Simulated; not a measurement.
C3H5F (`FC1CC1`), relaxed with RKS PBE0-D4/def2-TZVP from a PBE-D4/def2-SVP geometry. The force threshold is 0.005 eV/Å; the program also tests the step.

Charge 0, multiplicity 1.

Start:

```xyz
9

F    -1.823   -0.639   -0.065
C    -0.454   -0.698    0.004
C     0.257    0.382    0.761
C     0.332    0.324   -0.759
H    -0.094   -1.741    0.062
H    -0.379    1.167    1.200
H     1.144    0.117    1.357
H    -0.255    1.070   -1.316
H     1.272    0.018   -1.244
```

```csv
step,energy (eV),largest force (eV/Å),largest move (Å)
1,-5904.3313,0.651,0.000
2,-5904.3702,0.194,0.018
3,-5904.3743,0.031,0.009
4,-5904.3743,0.014,0.001
5,-5904.3743,0.007,0.001
6,-5904.3743,0.001,0.000
```

End:

```xyz
9

F    -1.805   -0.632   -0.065
C    -0.443   -0.693    0.005
C     0.254    0.378    0.755
C     0.328    0.320   -0.753
H    -0.095   -1.718    0.061
H    -0.372    1.152    1.182
H     1.128    0.117    1.340
H    -0.250    1.057   -1.297
H     1.254    0.019   -1.228
```

It took 18 s on 2 threads of a server CPU on a shared host, with 0.27 GiB of host memory at the peak.
